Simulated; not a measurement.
`C/C=C\OC` → 4 C• + 8 H• + O•  (atomization)

Isolated molecules relaxed with PBE0-D4/def2-TZVP; ΔE leaves out vibrations. CCSD(T)/CBS is the MP2 limit (def2-TZVPP, def2-QZVPP) plus CCSD(T) − MP2 in def2-TZVPP, frozen cores. This one scheme is used for every species, atoms too. For atomizations the MP2-based limit and the directly extrapolated one differ by several kJ/mol either way, and by 10 to 25 for some Ge, Se and Sn compounds, so smaller differences from it don't rank the levels. No spin–orbit coupling; open shells (•) take unrestricted orbitals. Spin–orbit coupling would lower the free atoms: a little for C, O. Each species was taken in one conformer, which may not be the lowest.

`C/C=C\OC`:

Z-matrix (Å, degrees):
```
C
C 1 1.490
H 1 1.094 2 111.1
H 1 1.095 2 111.2 3 -118.8
H 1 1.090 2 111.2 3 120.7
C 2 1.328 1 125.2 3 -123.6
H 2 1.084 1 118.5 3 57.0
O 6 1.355 2 122.8 1 -1.1
H 6 1.088 2 121.7 1 180.0
C 8 1.407 6 114.8 2 169.9
H 10 1.096 8 111.4 6 -64.4
H 10 1.089 8 107.0 6 176.5
H 10 1.096 8 111.3 6 57.5
```

```csv
species,CCSD(T)/CBS(def2) energy (Eh)
`C/C=C\OC`,-232.15971
C•,-37.79194
H•,-0.50000
O•,-75.00631
```

Question: Work out ΔE.

Answer: ΔE = 8 × (-0.50000) + 4 × (-37.79194) + (-75.00631) − (-232.15971) = 1.98564 Eh = +5213.3 kJ/mol.

Question: What do rigid-rotor, harmonic-oscillator terms from PBE0-D4/def2-TZVP frequencies (298.15 K, 1 bar) make of the CCSD(T)/CBS value? (Estimate.)

Answer: The calculation gave: ΔZPE = -296.5 kJ/mol, ΔH = +4977.3 kJ/mol, ΔS = 1373 J/(mol·K), ΔG = +4567.9 kJ/mol. Open shells count their whole term as degenerate. Modes under 50 cm⁻¹ make the entropy rough.

Largest T1 diagnostic among the species: 0.011.

At CCSD(T), def2-SVP lies −209.0 kJ/mol from the extrapolated value and def2-TZVPP −118.4 kJ/mol: correlation converges slowly with the basis, and small sets miss more of it in the bonded molecule than in its fragments. From PBE to PBE0 (25 % exact exchange), in def2-TZVPP and without D4, ΔE moves by −92.6 kJ/mol: exact exchange takes away binding that semilocal exchange gives to molecules. Leaving LDA and LC-ωPBE aside and taking each functional with its dispersion term where it has one, the values, not all of them listed here, spread over 275.9 kJ/mol, from BHLYP-D4 to PBE-D4. LDA lies +661.1 kJ/mol from PBE without D4, its usual overbinding.

Wall times of runs on species here (13 atoms): LC-wPBE/def2-TZVPP single point, 0.9 s; PBE-D4/def2-TZVPP single point, 0.95 s; BHLYP-D4/def2-TZVPP single point, 1 s; MP2/def2-QZVPP single point, 8 s; PBE0-D4/def2-TZVP relaxation, 8 s; PBE0-D4/def2-TZVP vibrational analysis, 59 s. They ran on 4 threads of AMD EPYC 9R45. The hosts were shared, so the times are rough. The program was a development build.
